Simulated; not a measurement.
C axis length (Å) of solids drawn from the class of elemental solids other than molecular ones, at two levels: r²SCAN (plane waves, PAW), and HSE06 (PAW).

```
solid                       r²SCAN   HSE06  shift (%)
--------------------------  ------  ------  ---------
hcp Ti                       4.638   4.643      +0.11
hcp Sc                       5.192   5.222      +0.58
hcp Lu                       5.454   5.574      +2.20
hcp Zn                       4.924   5.196      +5.52
α-phase B                   12.514  12.495      -0.15
hcp Be                       3.564   3.567      +0.08
hcp Cd                       5.767   5.885      +2.05
body-centred tetragonal In   4.986   5.020      +0.68
hcp Mg                       5.152   5.133      -0.37
```

The shifts run from -0.37 % to +5.52 %, with a median of +0.58 %.

Of 9 rows, HSE06 is the larger in 7 and the smaller in 2.

Database compounds that came out metallic weren't drawn.

The program's runs of these crystals have no spin polarisation. Meta-GGAs and exact exchange favour moments, which can bear on hcp Ti, hcp Sc.

Spin–orbit coupling is left out, also for the solids with elements from indium on (hcp Lu, body-centred tetragonal In); its size isn't shown.

Exact exchange on metals is sensitive to the k mesh, and the meshes differ between the levels: hcp Zn had 12×12×6 under HSE06 and 24×24×12 under r²SCAN. Part of the metals' shifts may come from the mesh, and the signs of the smallest ones aren't settled.

The program's density-functional and Hartree–Fock values are scalar-relativistic unless marked +SOC, with PAW data made under PBE.
